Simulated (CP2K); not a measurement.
# SiH2OF (SMILES O[SiH]F) at GFN2-xTB

What is the vertical ionisation energy of SiH2OF at GFN2-xTB? 

Program for the calculation: CP2K 2026.2.

1 further run of the same task is left out (it didn't finish).

### Step 1. Starting point

SiH2OF has 5 atoms, charge 0, and is taken as a doublet. SMILES: `O[SiH]F`. The coordinates come from a PBE0-D4/def2-TZVP relaxation. This is one conformer, not always the lowest.

Bond lengths: O1–Si2 1.637 Å, Si2–F3 1.603 Å, O1–H4 0.959 Å, Si2–H5 1.490 Å. Angles: O1–Si2–F3 110.5°, O1–Si2–H5 105.3°, F3–Si2–H5 107.6°, Si2–O1–H4 119.2°.

### Step 2. A single-point energy at GFN2-xTB

The input, molecule.pdb:

```
HETATM    1 O    MOL A   1      -0.615  -0.885  -0.276  1.00  0.00           O
HETATM    2 Si   MOL A   1       0.284   0.246   0.493  1.00  0.00          SI
HETATM    3 F    MOL A   1       0.207   1.646  -0.283  1.00  0.00           F
HETATM    4 H    MOL A   1      -1.564  -0.765  -0.338  1.00  0.00           H
HETATM    5 H    MOL A   1       1.689  -0.243   0.404  1.00  0.00           H
END
```

The input, calc.inp:

```
&GLOBAL
  PROJECT calc
  RUN_TYPE ENERGY
  PRINT_LEVEL MEDIUM
&END
&FORCE_EVAL
  METHOD QS
  &DFT
    MULTIPLICITY 2
    SPIN_POLARIZED T
    &QS
      METHOD XTB
      EPS_DEFAULT 1.0E-10
      &XTB
        GFN_TYPE TBLITE
        &TBLITE
          METHOD GFN2
        &END
        CHECK_ATOMIC_CHARGES F
      &END
    &END
    &POISSON
      PERIODIC NONE
      POISSON_SOLVER ANALYTIC
    &END
    &SCF
      SCF_GUESS ATOMIC
      EPS_SCF 1.0E-06
      MAX_SCF 150
      ADDED_MOS 2
      &DIAGONALIZATION
        ALGORITHM STANDARD
      &END
      &MIXING
        METHOD DIRECT_P_MIXING
        ALPHA 0.4
      &END
      &SMEAR ON
        METHOD FERMI_DIRAC
        ELECTRONIC_TEMPERATURE [K] 300
        FIXED_MAGNETIC_MOMENT 1.0
      &END
    &END
    &PRINT
      &MOMENTS
        PERIODIC F
        REFERENCE COM
        MAX_MOMENT 1
      &END
      &MO ON
        ENERGIES T
        OCCUPATION_NUMBERS T
        NDIGITS 6
        &EACH
          QS_SCF 0
        &END
        ADD_LAST NUMERIC
      &END
      &HIRSHFELD OFF
      &END
    &END
  &END
  &SUBSYS
    &CELL
      ABC 19.3 18.5 16.8
      PERIODIC NONE
    &END
    &TOPOLOGY
      COORD_FILE_NAME molecule.pdb
      COORD_FILE_FORMAT PDB
      CONN_FILE_FORMAT OFF
      &CENTER_COORDINATES
      &END
    &END
  &END
&END
```

On the command line:

```
OMP_NUM_THREADS=1 cp2k.psmp -i calc.inp -o calc.out
```

Output:

```text
CP2K| version string:                                       CP2K version 2026.2
[...]
 GLOBAL| Method name                                                        CP2K
[...]
 GLOBAL| Run type                                                         ENERGY
[...]
                             - Atoms:                                          5
[...]
                             - Spherical basis functions:                     19
[...]
 Number of electrons:                                                         10
[...]
  *** SCF run converged in    15 steps ***
[...]
  Fermi energy:                                                -0.25927057432612
[...]
 TB_DIPOLE| Moment [Debye]         -0.84579139      -0.64754779       1.57019202
 TB_DIPOLE| Derivative [a.u.]       0.00000000       0.00000000       0.00000000
[...]
 ENERGY| Total FORCE_EVAL ( QS ) energy [hartree]            -11.592598368141198
[...]
```

Run time: 0.24 s. Hardware: 1 thread of Arm Neoverse V2, shared host.

### Step 3. The singlet cation at the same level

molecule.pdb is that of step 2.

The input, gas.inp:

```
&FORCE_EVAL
    METHOD Quickstep
    &DFT
        CHARGE 1
        MULTIPLICITY 1
        &QS
            METHOD XTB
            EPS_DEFAULT 1.0E-10
            &XTB
                GFN_TYPE TBLITE
                &TBLITE
                    METHOD GFN2
                &END
                CHECK_ATOMIC_CHARGES F
            &END
        &END
        &POISSON
            PERIODIC NONE
            POISSON_SOLVER ANALYTIC
        &END
        # SCF settings
        &SCF
            SCF_GUESS ATOMIC
            EPS_SCF 1.0E-06
            MAX_SCF 150
            ADDED_MOS 2
            &DIAGONALIZATION
                ALGORITHM STANDARD
            &END
            &MIXING
                METHOD DIRECT_P_MIXING
                ALPHA 0.4
            &END
            &SMEAR ON
                METHOD FERMI_DIRAC
                ELECTRONIC_TEMPERATURE [K] 300
            &END
        &END
        &PRINT
            &MOMENTS
                PERIODIC F
                REFERENCE COM
                MAX_MOMENT 1
            &END
            &MO ON
                ENERGIES T
                OCCUPATION_NUMBERS T
                NDIGITS 6
                &EACH
                    QS_SCF 0
                &END
                ADD_LAST NUMERIC
            &END
            &HIRSHFELD OFF
            &END
        &END
    &END
    &SUBSYS
        &CELL
            ABC [angstrom] 19.3 18.5 16.8
            PERIODIC NONE
        &END
        &TOPOLOGY
            COORD_FILE_NAME molecule.pdb
            COORD_FILE_FORMAT PDB
            CONN_FILE_FORMAT OFF
            &CENTER_COORDINATES
            &END
        &END
    &END
&END

&GLOBAL
    PROJECT gas
    RUN_TYPE ENERGY
    PRINT_LEVEL MEDIUM
&END
```

On the command line:

```
OMP_NUM_THREADS=1 cp2k.psmp -i gas.inp > gas.out 2>&1
```

Output:

```text
CP2K| version string:                                       CP2K version 2026.2
[...]
 GLOBAL| Method name                                                        CP2K
[...]
 GLOBAL| Run type                                                         ENERGY
[...]
                             - Atoms:                                          5
[...]
                             - Spherical basis functions:                     19
[...]
 Number of electrons:                                                         18
[...]
  *** SCF run converged in    22 steps ***
[...]
  Fermi energy:                                                -0.61505444197751
[...]
 TB_DIPOLE| Moment [Debye]          0.08826448      -2.10974096       1.64698599
 TB_DIPOLE| Derivative [a.u.]       0.00000000       0.00000000       0.00000000
[...]
 ENERGY| Total FORCE_EVAL ( QS ) energy [hartree]            -11.149669121199802
[...]
```

It took 0.22 s on 1 thread of Arm Neoverse V2, shared host.

### Step 4. What came out

Level: GFN2-xTB.

| quantity | value |
| --- | --- |
| doublet SiH2OF: total energy | -11.59260 Eh |
| doublet SiH2OF: dipole moment (from atomic charges alone) | 1.90 D |
| doublet SiH2OF: HOMO energy (highest over α and β) | -8.32 eV |
| doublet SiH2OF: LUMO energy (lowest over α and β) | -7.74 eV |
| doublet SiH2OF: dispersion energy | -4.51 kJ/mol |
| singlet cation: total energy | -11.14967 Eh |
| singlet cation: HOMO energy | -20.02 eV |
| singlet cation: LUMO energy | -15.84 eV |
| singlet cation: HOMO–LUMO gap | 4.18 eV |
| singlet cation: dispersion energy | -3.38 kJ/mol |
| vertical ionisation energy (to the singlet cation) | 12.053 eV |

**Reading.** Removing an electron at fixed nuclei costs 12.05 eV (278 kcal/mol). Only the singlet of the ionised species was computed; a triplet could lie lower. xTB total energies overstate such differences by several eV unless an empirical shift is taken off; none is applied here. The dipole (doublet SiH2OF) comes from point charges on the atoms alone, without atomic dipoles, so it is partial.
